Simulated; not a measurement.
# How far each method lies from RCCSDT(Q) for C4H6, singlet

Geometry: MP2(full)/6-31G*, from the G2/97 set.

```
atom    x (Å)    y (Å)    z (Å)
   C   0.0000   1.1313   0.3107
   C   0.0000  -1.1313   0.3107
   C   0.7480   0.0000  -0.3115
   C  -0.7480   0.0000  -0.3115
   H   0.0000   1.2370   1.3979
   H   0.0000   2.0774  -0.2274
   H   0.0000  -1.2370   1.3979
   H   0.0000  -2.0774  -0.2274
   H   1.4144   0.0000  -1.1613
   H  -1.4144   0.0000  -1.1613
```

Basis 6-31G* (Cartesian d functions). Only valence electrons are correlated (noble-gas cores frozen), which leaves 22 electrons in 68 orbitals. Prefix R: restricted or restricted open-shell reference. Active spaces: frontier = (8e, 8o) about the gap.

Full CI isn't at hand for all of this; RCCSDT(Q) serves as the reference, and is uncertain by about the last step of the cluster series.

```
UHF ⟨S²⟩                          : 0.000
T1 diagnostic (RCCSD)             : 0.0084
largest doubles amplitude (RCCSD) : 0.060
```

| level | E − E(RHF) (eV) |
| --- | --- |
| RMP2 | -14.1267 |
| RCCSD | -15.0667 |
| RCCSD(T) | -15.6107 |

Task: Estimate how far RCCSDT(Q) in 6-31G* lies from RCCSD(T). The table doesn't fix it; the size of (T) and the diagnostics are the guide.

Result: RCCSDT(Q) in 6-31G* lies 1.06 kcal/mol below RCCSD(T), which is 8 % of the (T) step (-12.54 kcal/mol). The diagnostics are small and the rest is a small part of (T), but (T) is large here. The miss exceeds 1 kcal/mol.

The other levels:

| level | E − E(RCCSDT(Q)) (kcal/mol) | share of correlation (%) | wall time |
| --- | --- | --- | --- |
| CISD | 59.61 | 83.49 | 13 s |
| BCCD(T) | 1.02 | 99.72 | 2.7 s |
| RCCSDT | 0.73 | 99.80 | – |
| CASSCF (frontier space) | 306.12 | 15.21 | – |
| NEVPT2 (frontier space) | 43.84 | 87.86 | 9 s (H100) |
| MRCISD (frontier space) | 43.74 | 87.88 | – |
| MRCISD+Q (frontier space) | 8.47 | 97.65 | 9.5 s (H100) |

The correlation energy at RCCSDT(Q), counted from RHF, is -15.657 eV. That run took 21 s on 2 threads of AMD EPYC 7R13 with a shared H100 80 GB, shared host.

Times hold each run's SCF and search for its determinant on a shared host, so for small cases they say little of a method's own cost; rows without a card ran on 1 thread of AMD EPYC 7R13.

Atomization energy (electronic, same basis, no zero-point term; atoms at the same level, unrestricted beside the R rows where the molecule is a closed shell, with restricted open-shell steps beyond CCSDT(Q)) at RCCSDT(Q): 3792.9 kJ/mol. Errors of other levels:

| level | error (kJ/mol) |
| --- | --- |
| RHF | -752.6 |
| RMP2 | 63.1 |
| CISD | -232.0 |
| RCCSD | -44.0 |
| RCCSD(T) | -1.3 |
| BCCD(T) | -0.4 |
| RCCSDT | -2.9 |

This basis is far from its limit, so the value isn't to be set against a measured one. Truncated CI isn't size-consistent, which counts against it in atomization.
